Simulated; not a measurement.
A set of cells, compared by their volume per atom.

Cell A: PtC (zinc blende, F-43m), 2 atoms in the cell; this is a structure built by hand that this text hasn't matched to a measured one, k-point mesh 12×12×12 on the run's own vectors.
```
PtC
1.0
    0.00000     2.35906     2.35906
    2.35906     0.00000     2.35906
    2.35906     2.35906     0.00000
Pt C
1 1
Cartesian
  0.00000   0.00000   0.00000
  1.17953   1.17953   1.17953
```

Cell B: PtC (rock salt, Fm-3m), 2 atoms in the cell; this is a structure built by hand that this text hasn't matched to a measured one, k-point mesh 14×14×14 on the run's own vectors.
```
CELL_PARAMETERS angstrom
      0.00000     2.23277     2.23277
      2.23277     0.00000     2.23277
      2.23277     2.23277     0.00000
ATOMIC_POSITIONS crystal
  C  0.00000 0.00000 0.00000
  Pt 0.50000 0.50000 0.50000
```

Plane-wave PAW calculations with the program, its default PAW set. The closing points include dispersion: D3(BJ) with PBE, D4 with r2SCAN. The cells were relaxed without dispersion, so the volumes are those of plain PBE and plain r2SCAN. The structures are the rest points that the relaxations reached, not proven lowest. The meshes named are those of the closing points.

Values (Å³):

```json
[
 {"cell": "A", "PBE": "13.13", "r2SCAN (own geometry)": "12.94"},
 {"cell": "B", "PBE": "11.13", "r2SCAN (own geometry)": "11.00"}
]
```

With PBE the value of A exceeds that of B by 2 Å³. With r2SCAN (own geometry) the value of A exceeds that of B by 1.94 Å³.
